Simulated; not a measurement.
Program: an electronic-structure code.

Input file:

```yaml
crystal:
  periodic: [false, false, false]
  atoms:
    - { symbol: B, position_ang: [0.0, 0.0, 0.006306] }
    - { symbol: H, position_ang: [0.0, 0.0, 1.219308] }
    - { symbol: F, position_ang: [1.140352, 0.0, -0.677807] }
    - { symbol: F, position_ang: [-1.140352, 0.0, -0.677807] }
basis:
  gaussian: { orbitals: def2-SVP }
hamiltonian:
  xc: revpbe
  dispersion: d4
md:
  timestep: 10.0
  n_steps: 25
  ensemble: nve
  temperature: 3000.0
  initial_velocities: maxwell_boltzmann
  seed: 53554
```

Command:

```bash
$ dft run input.yaml --threads 1 --pin off --max-ram 2048MiB --backend cpu --events-out ev --progress --plain --runs-dir out
```

Q: What happens when this is run, and what is wrong with the input?

A: The time step is many times too long. The program accepted the input, but its numbers aren't properties of this system. The run was cut off at its time limit.

```
md step     0: t =     0.00 fs  T =  3000.0 K  F+E_penalty+E_count = -6122.52613211 eV  E_kin = 0.775560 eV  conserved = -6121.75057212 eV  (22 SCF iters)
md step     3: t =    30.00 fs  T = 2780785.7 K  F+E_penalty+E_count = -6104.71554604 eV  E_kin = 718.888706 eV  conserved = -5385.82683984 eV  (182 SCF iters)
md step     4: t =    40.00 fs  T = 2775955.5 K  F+E_penalty+E_count = -6103.58514775 eV  E_kin = 717.640019 eV  conserved = -5385.94512924 eV  (1271 SCF iters)
md step     5: t =    50.00 fs  T = 2774454.3 K  F+E_penalty+E_count = -6103.23671183 eV  E_kin = 717.251909 eV  conserved = -5385.98480282 eV  (669 SCF iters)
md step     6: t =    60.00 fs  T = 2773939.1 K  F+E_penalty+E_count = -6103.11482094 eV  E_kin = 717.118736 eV  conserved = -5385.99608476 eV  (573 SCF iters)
md step     7: t =    70.00 fs  T = 2773706.3 K  F+E_penalty+E_count = -6103.05804518 eV  E_kin = 717.058557 eV  conserved = -5385.99948826 eV  (595 SCF iters)
md step     8: t =    80.00 fs  T = 2773563.2 K  F+E_penalty+E_count = -6103.02168788 eV  E_kin = 717.021544 eV  conserved = -5386.00014397 eV  (665 SCF iters)
md step     9: t =    90.00 fs  T = 2773459.4 K  F+E_penalty+E_count = -6102.99513792 eV  E_kin = 716.994721 eV  conserved = -5386.00041675 eV  (788 SCF iters)
[... lines left out ...]
md step    14: t =   140.00 fs  T = 2773190.8 K  F+E_penalty+E_count = -6102.92609277 eV  E_kin = 716.925280 eV  conserved = -5386.00081232 eV  (812 SCF iters)
md step    15: t =   150.00 fs  T = 2773161.1 K  F+E_penalty+E_count = -6102.91843142 eV  E_kin = 716.917596 eV  conserved = -5386.00083499 eV  (978 SCF iters)
md step    16: t =   160.00 fs  T = 2773135.5 K  F+E_penalty+E_count = -6102.91183052 eV  E_kin = 716.910979 eV  conserved = -5386.00085184 eV  (941 SCF iters)
md step    17: t =   170.00 fs  T = 2773113.2 K  F+E_penalty+E_count = -6102.90608449 eV  E_kin = 716.905220 eV  conserved = -5386.00086464 eV  (890 SCF iters)
Error: SIGTERM received: run cancelled behind 895 evaluations of the mean field
```

The revPBE-D4/def2-SVP dynamics run behind this (4 atoms in its input) was stopped at its time limit after 90 s of wall time on one thread of Arm Neoverse V2, with a peak memory of 0.085 GiB. The host was shared, and the program was a development build.
